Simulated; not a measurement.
Input:

Input:
```yaml
crystal:
  periodic: [false, false, false]
  atoms:
    - {symbol: Ca, position_ang: [0.00000000, 0.00000000, 0.00000000]}
basis:
  gaussian:
    orbitals: def2-TZVPD
hamiltonian:
  xc: {name: B97M-V}
scf: {lower_state_search: full}
```

**Question.** Which total energy does the run end on?

**Answer.** -677.37981 Eh (B97M-V/def2-TZVPD). The basis has 36 functions.
